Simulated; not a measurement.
The input, for the program:

```yaml
crystal:
  periodic: [false, false, false]
  atoms:
    - {symbol: B, position_ang: [0.000000, 0.000000, 0.000000]}
    - {symbol: B, position_ang: [0.000000, 0.000000, 1.704200]}
basis:
  gaussian: {orbitals: "6-31++G**"}
total_charge: 1
magnetization: {spin_polarized: false, initial_magnetization: 1}
correlation: {active_space: {window: {electrons: 3, orbitals: 3}, states: [{multiplicity: 2, weights: [1, 1]}], root: 5}}
```

```sh
$ dft run in.yaml --threads 1 --pin off --events-out ev --progress --plain --max-ram 2393MiB
```

How does this run end?

Refused. The input was made wrong on purpose (root beyond the states), so the run isn't a sound calculation of what was asked.
```
Error: the active space averages no state 5, counted from zero
```

Timing: the run behind this (2 atoms in its input) lasted 0.03 s of wall time on one thread of Arm Neoverse V1. The host was shared, and the program was a development build.
